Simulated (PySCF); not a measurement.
Spectroscopic constants of NaF, closed-shell singlet (the spin of the measured ground state).

Constants: fifth-degree fit in 1/R to seven points, most abundant isotopes. In def2 and cc sets the state is the lowest found near the PBE0 minimum, followed along R. The singlet is held restricted.

Rows in 6-31G* carry no dispersion term and start afresh at each structure (6-31G* with six Cartesian d functions).

Run with PySCF for 6-31G* rows. Each number belongs to the level named beside it.

Energies at B3LYP/6-31G*:

| R (Å) | E (hartree) |
|---|---|
| 1.788109 | -262.15463143 |
| 1.836177 | -262.15674662 |
| 1.880399 | -262.15744609 |
| 1.930389 | -262.15711566 |
| 1.980379 | -262.15585586 |
| 2.038060 | -262.15351922 |
| 2.105354 | -262.14989662 |

**Question.** With a reduced mass of 10.4022 u, find the minimum, the force constant and the constants.

**Answer.** A fifth-degree polynomial in 1/R puts the minimum at r_e = 1.8898 Å with force constant 199 N/m. Then ω_e = (1/2πc)√(k/μ) = 569 cm⁻¹ and B_e = h/(8π²cμr_e²) = 0.4538 cm⁻¹; the cubic and quartic terms give α_e = 0.0049 and ω_e x_e = 3.4 cm⁻¹.
